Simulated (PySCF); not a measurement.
All values below come from ωB97X-D3(BJ)/def2-TZVP // PBE0-D3(BJ)/def2-TZVP run with PySCF 2.14.0. Isolated molecules, 0 K electronic values unless said otherwise. Delta-SCF ions had no search for a lower state. 

Reference species (SMILES): `C=C=C` (neutral, multiplicity 1).

```yaml
vertical ionisation energy (Delta-SCF): 10.16 eV
HOMO–LUMO gap: 12.68 eV
S1 oscillator strength: 0.000
```

Changed species: `C=C=CBr` (X = bromo; the reference has X = H).

Q: What does the change do to the vertical ionisation energy (Delta-SCF), HOMO–LUMO gap and S1 oscillator strength?

A: the vertical ionisation energy (Delta-SCF) falls by 0.60 eV, to 9.56 eV; the HOMO–LUMO gap decreases by 1.95 eV, to 10.73 eV; the S1 oscillator strength stays essentially unchanged.
